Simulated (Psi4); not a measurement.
# C3H8S (2-propanethiol) at DSD-PBEP86/cc-pVDZ (density fitting for correlation)

What is the vertical ionisation energy of C3H8S (2-propanethiol) at DSD-PBEP86/cc-pVDZ (density fitting for correlation)? 

The results are computed with Psi4 1.11.

1 further run of the same task is left out (set aside as unsound or not needed).

## 1. The system as given

C3H8S: 12 atoms, total charge 0, spin state singlet. SMILES: `CC(C)S`. The shape is that of a PBE0-D4/def2-TZVP optimisation. This is one conformer, not always the lowest.

Bond lengths: C1–C2 1.518 Å, C2–C3 1.518 Å, C2–S4 1.822 Å, C1–H5 1.090 Å, C1–H6 1.094 Å, C1–H7 1.094 Å, C2–H8 1.095 Å, C3–H9 1.095 Å, C3–H10 1.094 Å, C3–H11 1.090 Å, S4–H12 1.344 Å. Some angles: C1–C2–C3 112.3°, C1–C2–S4 111.9°, C3–C2–S4 111.9°, C1–C2–H8 109.0°, C3–C2–H8 109.0°, S4–C2–H8 102.2°, C2–C1–H5 111.4°, C2–C1–H6 110.6°, C2–C1–H7 110.4°, C2–C3–H9 110.4°.

## 2. A single-point energy at DSD-PBEP86/cc-pVDZ (density fitting for correlation)

Contents of calc.py:

```python
import psi4

psi4.set_memory(1600000000)
psi4.set_num_threads(1)
psi4.set_output_file('psi4.out', False)

geom = psi4.geometry("""
C
C 1 1.517754
C 2 1.517616 1 112.33229
S 2 1.822111 3 111.88552 1 -126.81673
H 1 1.090371 2 111.35303 3 178.71313
H 1 1.093713 5 108.00702 2 -121.5726
H 1 1.094421 5 108.6291 6 -116.59854
H 2 1.095293 3 109.01421 1 120.9269
H 3 1.094536 2 110.43654 8 62.99097
H 3 1.093692 9 107.73906 2 -120.8506
H 3 1.090393 10 108.00883 9 117.16418
H 4 1.344209 2 96.37345 8 -179.98317
symmetry c1
no_reorient
no_com
""")

psi4.set_options({
    'basis': 'cc-pVDZ',
    'puream': True,
    'e_convergence': 1e-09,
    'd_convergence': 1e-08,
    'scf_type': 'pk',
    'dft_radial_points': 99,
    'dft_spherical_points': 590,
    'num_frozen_docc': 8,
})

result = psi4.energy('dsd-pbep86')
print(f'total energy {result:.8f} hartree = {result * 27.211386:.5f} eV')
```

Run with:

```bash
$ python calc.py
```

psi4.out, cut to the lines that bear on the results:

```text
[...]
  Running in c1 symmetry.
[...]
  Nuclear repulsion =  170.634551406289660
[...]
  Multiplicity = 1
[...]
  Nalpha       = 21
  Nbeta        = 21
[...]
    Number of basis functions: 100
[...]
   @RKS iter   1:  -516.28258325209629   -2.96417e-01   4.86564e-03 ADIIS/DIIS
[...]
   @RKS iter  10:  -516.42663530065431   -2.12594e-11   8.55122e-09 DIIS
[...]
    Orbital Energies [Eh]
    ---------------------
    Doubly Occupied:
       1A    -90.862582     2A    -10.900220     3A    -10.860269
       4A    -10.860250     5A     -8.594285     6A     -6.370200
       7A     -6.367832     8A     -6.363975     9A     -1.009507
      10A     -0.864883    11A     -0.861669    12A     -0.718416
      13A     -0.579551    14A     -0.553397    15A     -0.525729
      16A     -0.494793    17A     -0.484642    18A     -0.450479
      19A     -0.434858    20A     -0.396221    21A     -0.313781
[...]
  @RKS Final Energy:  -516.42663530065431
   => Energetics <=
    Nuclear Repulsion Energy =            170.6345514062896598
    One-Electron Energy =               -1047.2786433472110730
    Two-Electron Energy =                 373.0142206425046538
    DFT Exchange-Correlation Energy =     -12.7967640022375342
    Empirical Dispersion Energy =           0.0000000000000000
    VV10 Nonlocal Energy =                  0.0000000000000000
    Total Energy =                       -516.4266353006543113
[...]
 Multipole Moments:
 ------------------------------------------------------------------------------------
     Multipole            Electronic (a.u.)      Nuclear  (a.u.)        Total (a.u.)
 ------------------------------------------------------------------------------------
 L = 1.  Multiply by 2.5417464519 to convert [e a0] to [Debye]
 Dipole X            :          2.7621889           -3.0070420           -0.2448532
 Dipole Y            :          4.7676019           -5.2938544           -0.5262525
 Dipole Z            :          3.1959365           -3.5487621           -0.3528256
 Magnitude           :                                                    0.6792501
[...]
```

On the terminal:

```text
total energy -516.73321343 hartree = -14061.02693 eV
```

It took 32 s on 1 thread of Intel Xeon Platinum 8488C (Sapphire Rapids), shared host; peak memory 0.89 GiB.

## 3. The doublet cation

Contents of c3h8s.xyz:

```xyz
12
C3H8S
C     -0.718200     0.903300    -0.645500
C      0.229200    -0.261600    -0.424100
C      0.999400    -0.139100     0.877800
S     -0.623700    -1.866000    -0.560300
H     -1.246200     0.810700    -1.595000
H     -1.464100     0.948900     0.153100
H     -0.167900     1.849300    -0.642300
H      0.939900    -0.306500    -1.256300
H      1.569200     0.795200     0.898300
H      0.314200    -0.130300     1.730200
H      1.691000    -0.971700     1.009800
H     -1.445700    -1.687500     0.488200
```

Contents of run.py:

```python
import psi4

psi4.set_memory('1600 MB')
psi4.set_num_threads(1)
psi4.set_output_file('run.log', False)

with open('c3h8s.xyz') as f:
    atoms = ''.join(f.readlines()[2:])
molecule = psi4.geometry('1 2\n' + atoms + 'symmetry c1')

options = {'basis': 'cc-pVDZ', 'reference': 'uks', 'puream': True, 'e_convergence': 1e-09, 'd_convergence': 1e-08, 'scf_type': 'pk', 'dft_radial_points': 99, 'dft_spherical_points': 590, 'num_frozen_docc': 8, 'maxiter': 200}
psi4.set_options(options)

energy_value, wavefunction = psi4.energy("dsd-pbep86", return_wfn=True)
print(f'total energy {energy_value:.8f} hartree = {energy_value * 27.211386:.5f} eV')
for k, v in sorted(psi4.core.scalar_variables().items()):
    print(f'{k:45s} {v:18.10f}')
```

Run with:

```bash
$ python run.py
```

run.log, cut to the lines that bear on the results:

```text
[...]
  Running in c1 symmetry.
[...]
  Nuclear repulsion =  170.634559775542073
[...]
  Multiplicity = 2
[...]
  Nalpha       = 21
  Nbeta        = 20
[...]
    Number of basis functions: 100
[...]
   @UKS iter   1:  -515.96530939903244    2.08571e-02   4.83891e-03 DIIS/ADIIS
[...]
   @UKS iter  14:  -516.11168343796930   -6.48015e-12   6.63291e-09 DIIS
[...]
   @S^2 Observed:                7.588281739E-01
[...]
    Orbital Energies [Eh]
    ---------------------
    Alpha Occupied:
       1A    -91.216583     2A    -11.125444     3A    -11.051267
       4A    -11.051249     5A     -8.945811     6A     -6.732060
       7A     -6.716724     8A     -6.713871     9A     -1.271539
      10A     -1.141026    11A     -1.055647    12A     -0.939708
      13A     -0.799945    14A     -0.778544    15A     -0.750786
      16A     -0.733452    17A     -0.683792    18A     -0.658808
      19A     -0.650184    20A     -0.639197    21A     -0.635819
    Alpha Virtual:
      22A     -0.129014    23A     -0.084339    24A     -0.026596
      25A      0.007361    26A      0.023379    27A      0.040037
[...]
  @UKS Final Energy:  -516.11168343796930
   => Energetics <=
    Nuclear Repulsion Energy =            170.6345597755420727
    One-Electron Energy =               -1036.7435603849535255
    Two-Electron Energy =                 362.7010820670271869
    DFT Exchange-Correlation Energy =     -12.7037648955851470
    Empirical Dispersion Energy =           0.0000000000000000
    VV10 Nonlocal Energy =                  0.0000000000000000
    Total Energy =                       -516.1116834379693046
[...]
 Multipole Moments:
 ------------------------------------------------------------------------------------
     Multipole            Electronic (a.u.)      Nuclear  (a.u.)        Total (a.u.)
 ------------------------------------------------------------------------------------
 L = 1.  Multiply by 2.5417464519 to convert [e a0] to [Debye]
 Dipole X            :         -1.8574273            1.5106095           -0.3468178
 Dipole Y            :         -6.7283854            6.3549007           -0.3734846
 Dipole Z            :         -2.5093120            2.6446530            0.1353410
 Magnitude           :                                                    0.5273429
[...]
```

The script printed:

```text
total energy -516.40264441 hartree = -14052.03169 eV
CURRENT ENERGY                                   -516.4026444089
CURRENT REFERENCE ENERGY                         -516.1116834380
DD SOLVATION ENERGY                                 0.0000000000
DFT FUNCTIONAL TOTAL ENERGY                      -516.1116834380
DFT TOTAL ENERGY                                 -516.4026444089
DFT VV10 ENERGY                                     0.0000000000
DFT XC ENERGY                                     -12.7037648956
DOUBLE-HYBRID CORRECTION ENERGY                    -0.2909609709
DSD-PBEP86 DOUBLE-HYBRID CORRECTION ENERGY         -0.2909609709
DSD-PBEP86 TOTAL ENERGY                          -516.4026444089
GRID ELECTRONS ALPHA                               20.9999984808
GRID ELECTRONS BETA                                19.9999985887
GRID ELECTRONS TOTAL                               40.9999970695
NUCLEAR REPULSION ENERGY                          170.6345597755
ONE-ELECTRON ENERGY                             -1036.7435603850
PCM POLARIZATION ENERGY                             0.0000000000
PE ENERGY                                           0.0000000000
SCF ITERATION ENERGY                             -516.1116834380
SCF ITERATIONS                                     14.0000000000
SCF TOTAL ENERGY                                 -516.1116834380
TWO-ELECTRON ENERGY                               362.7010820670
XC GRID RADIAL POINTS                              99.0000000000
XC GRID SPHERICAL POINTS                          590.0000000000
XC GRID TOTAL POINTS                           653213.0000000000
```

Run time: 55 s. Hardware: 1 thread of Intel Xeon Platinum 8488C (Sapphire Rapids), shared host; peak memory 0.89 GiB.

## 4. Summary of results

At DSD-PBEP86/cc-pVDZ (density fitting for correlation), 8 core orbitals frozen:

```
                                                                quantity          value
                                             singlet C3H8S: total energy  -516.73321 Eh
                        singlet C3H8S: HOMO energy (SCF part's orbitals)       -8.54 eV
                        singlet C3H8S: LUMO energy (SCF part's orbitals)        3.02 eV
                      singlet C3H8S: HOMO–LUMO gap (SCF part's orbitals)       11.56 eV
                                            doublet cation: total energy  -516.40264 Eh
doublet cation: HOMO energy (SCF part's orbitals) (highest over α and β)      -17.30 eV
 doublet cation: LUMO energy (SCF part's orbitals) (lowest over α and β)       -8.59 eV
                                                    doublet cation: ⟨S²⟩          0.759
                      vertical ionisation energy (to the doublet cation)       8.995 eV
```

What this shows: The vertical ionisation energy comes to 9.00 eV (868 kJ/mol). The negative HOMO energy of the first species, 8.54 eV, lies 0.46 eV below that difference.
